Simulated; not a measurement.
## Molecular dynamics of Cl2Mg

The input (input.yaml):

```yaml
crystal:
  periodic: [false, false, false]
  atoms:
    - { symbol: Cl, position_ang: [0.469373, 2.061398, 0.473667] }
    - { symbol: Mg, position_ang: [-0.006964, -0.020693, -0.005109] }
    - { symbol: Cl, position_ang: [-0.473409, -2.105505, -0.481758] }
magnetization:
  spin_polarized: true
basis:
  gaussian: { orbitals: "6-31G*" }
hamiltonian:
  xc: r2scan
  dispersion: d4
md:
  timestep: 2.0
  n_steps: 257
  ensemble: nve_milne
  temperature: 1500.0
  initial_velocities: maxwell_boltzmann
  seed: 524326
```

Run as:

```bash
$ dft run input.yaml --threads 1 --pin off --max-ram 2048MiB --backend cpu --events-out ev --progress --plain --runs-dir out
```

It starts from a relaxed structure.

Output, in part (step lines, the closing report, with atoms numbered from 0):

```
md step     0: t =     0.00 fs  T =  1500.0 K  F+E_penalty+E_count = -30490.32357935 eV  E_kin = 0.193890 eV  conserved = -30490.12968936 eV  (25 SCF iters)
[... lines left out ...]
Total energy: -30490.22827889 eV, -1120.4952222302 hartree
Atom 0 at     0.384328     2.005750     0.441939 Å, force     0.236993     1.369401     0.294919 eV/Å
Atom 1 at     0.207102    -0.046656     0.046518 Å, force    -0.316392    -1.253439    -0.295986 eV/Å
Atom 2 at    -0.535131    -2.032056    -0.485426 Å, force     0.079399    -0.115963     0.001067 eV/Å
Dipole moment:     0.302306    -0.009080     0.077600 e Å
```

The steps, from the saved trajectory:

```tsv
time (fs)	T (K)	potential energy less start (eV)	conserved less start (meV/atom)
0.0	1500	0.000	0.00
16.0	992	0.066	0.00
32.0	873	0.081	0.00
48.0	698	0.104	0.00
64.0	72	0.185	0.00
80.0	372	0.146	0.00
96.0	490	0.131	0.00
112.0	675	0.107	0.00
128.0	1111	0.050	0.00
144.0	1209	0.038	0.00
160.0	853	0.084	0.00
176.0	655	0.109	0.00
192.0	1149	0.045	0.00
208.0	650	0.110	0.00
224.0	307	0.154	0.00
240.0	628	0.113	0.00
256.0	385	0.144	0.00
272.0	377	0.145	0.00
288.0	852	0.084	0.00
304.0	1371	0.017	0.00
320.0	1099	0.052	0.00
336.0	1258	0.031	0.00
352.0	785	0.092	0.00
368.0	246	0.162	0.00
384.0	541	0.124	0.00
400.0	436	0.138	0.00
416.0	385	0.144	0.00
432.0	895	0.078	0.00
448.0	1012	0.063	-0.01
464.0	696	0.104	0.00
480.0	873	0.081	0.00
496.0	1340	0.021	0.00
512.0	860	0.083	0.00
```

All steps were run. The conserved energy stayed within 0.0067 meV per atom of its start (net change 0.00033 meV per atom), so the integration is sound. The temperature averaged 0.53 of the 1500 K drawn at the start: a run that starts near a minimum puts about half its kinetic energy into the potential. A run of 0.51 ps of so small a system gives no equilibrium averages.

The same pairs are bonded in the first frame and the last. Pairs count as bonded within 1.25 times the sum of covalent radii (0.12 Å more for H–H).

Last frame:

```xyz
3
Properties=species:S:1:pos:R:3
Cl 0.384 2.006 0.442
Mg 0.207 -0.047 0.046
Cl -0.535 -2.032 -0.485
```

Time of the run: 22 min on 1 CPU thread of a shared host.
